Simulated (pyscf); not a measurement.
This saddle point was located with ωB97X-D3(BJ)/def2-SVP in PySCF.

```xyz
11

O     -0.8382    -0.3002     0.5269
Ga    -2.0450    -0.3170    -0.9141
F     -1.7108    -1.5028    -2.1478
F     -3.7094     0.0408    -0.5194
H     -0.1591    -0.1832     1.5098
O     -1.0771     1.3391    -1.1845
Si    -0.0646     1.2369     0.3768
H     -1.4127     2.1641    -1.5508
H      0.5216     0.5632     1.8872
H      1.2812     1.3424    -0.2223
H     -0.6090     2.4455     1.0360
```
Charge 0, spin multiplicity 1.

Surface: singlet, charge 0. Lowest wavenumbers (cm⁻¹): 1565i, 72, 119, 174, 182.

**Question.** What reaction is this the transition state of?

**Answer.** HO–SiH₃ + HO–Ga(F)–F ⇌ HO–SiH₂–O–Ga(F)–F + H₂, a multi-bond step read from left to right: H–O, Ga–O, H–Si broken and Ga–O, H–H, O–Si formed. At ωB97M-D3(BJ)/def2-TZVP it lies +5.4 kcal/mol from the left side and +35.8 kcal/mol from the right (each side as separated species at their lowest minima found). On the reactant side the descent ends in an adduct with a Ga–O contact, 25.2 kcal/mol under the separated species and 27.2 kcal/mol under the saddle at ωB97X-D3(BJ)/def2-TZVP. On the product side the descent ends in a loose adduct of H₂ with the ring-closed HO–SiH₂–O–Ga(F)–F, 1.1 kcal/mol under the separated species and 37.5 kcal/mol under the saddle at ωB97X-D3(BJ)/def2-TZVP. What is counted as formed (Ga–O) is already present as a longer contact in the reactant adduct; forming that adduct is a step of its own. What is counted as broken (Ga–O) persists as a longer contact inside HO–SiH₂–O–Ga(F)–F, also once H₂ has left. At the saddle there is also a short H–Si contact that neither side keeps. At ωB97X-D3(BJ)/def2-TZVP the barrier from the zero used here is 2.0 kcal/mol. HO–SiH₂–O–Ga(F)–F is closed to a four-membered ring by a dative Ga–O contact; the short Ga–Si distance across the ring follows from that and is no bond of its own. One saddle was located; it need not be the lowest between these sides. Elements up to Kr have no core potential and no relativistic terms here.
